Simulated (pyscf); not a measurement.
Addition across a multiple bond or ene-type step: `[F][W]([F])(=[S])=[S]` + `[H][H]` -> `[F][W]([F])([SH])[SH]` [singlet]

Gas phase, singlet surface, charge 0. The product holds tungsten(IV), a d² centre whose triplet may lie lower and was not computed: all reaction energies and reverse barriers here are for the singlet product. Bonds broken: H6–H7. Bonds formed: S1–H6, S3–H7. Structures and frequencies: ωB97X-D3(BJ)/def2-SVP in PySCF.

Transition state (Å):

```xyz
7

S      0.0416     1.0692     0.6134
W     -1.5437    -0.2732     0.1134
S     -0.4897    -0.8858    -1.6415
F     -3.0304     0.7132    -0.3921
F     -1.5566    -1.6719     1.3314
H      1.0363     0.7329    -0.7089
H      0.8645     0.1018    -1.4376
```

One imaginary mode, 1157i cm⁻¹; descent along it reached the two sides named.

| bond | change | reactant side (Å) | saddle | product side |
|---|---|---|---|---|
| H6–H7 | breaks | 0.762 | 0.979 | 1.847 |
| S1–H6 | forms | 2.9 | 1.688 | 1.373 |
| S3–H7 | forms | 2.9 | 1.688 | 1.372 |

Electronic energies relative to the separated reactants (kcal/mol):

| level | barrier | reaction energy | reverse barrier |
|---|---|---|---|
| ωB97X-D3(BJ)/def2-TZVP | 20.7 | +7.1 | 13.5 |
| PBE/def2-TZVP | 14.8 | +16.6 | -1.8 |
| r²SCAN/def2-TZVP | 17.4 | +17.6 | -0.2 |
| B3LYP-D3(BJ)/def2-TZVP | 20.1 | +13.9 | 6.2 |
| PBE0-D3(BJ)/def2-TZVP | 15.3 | +9.8 | 5.6 |
| M06-2X/def2-TZVP | 20.4 | +7.6 | 12.8 |
| ωB97M-D3(BJ)/def2-TZVP | 21.0 | +7.4 | 13.6 |
| HF/def2-TZVP | 36.7 | -3.7 | 40.5 |

With ωB97M-D3(BJ)/def2-TZVP energies and thermal terms (ideal gas, 1 atm, RRHO with modes under 100 cm⁻¹ raised to 100, one conformer, R ln 2 for chiral ones without a mode under 150 cm⁻¹), in kcal/mol:

| T (K) | ΔH‡ | ΔG‡ | ΔH | ΔG |
|---|---|---|---|---|
| 298 | 20.7 | 30.1 | +10.2 | +18.6 |
| 600 | 19.8 | 39.9 | +9.8 | +27.3 |
| 900 | 19.8 | 50.0 | +10.0 | +36.0 |
| 1200 | 20.1 | 60.0 | +10.6 | +44.5 |

At PBE, r²SCAN this geometry lies under the product side: in single points on another level's saddle the reverse barrier vanishes, and the forward threshold there is about the reaction energy. One saddle was located; it need not be the lowest between these sides. Elements past Kr carry the def2 core potentials, without spin-orbit coupling.
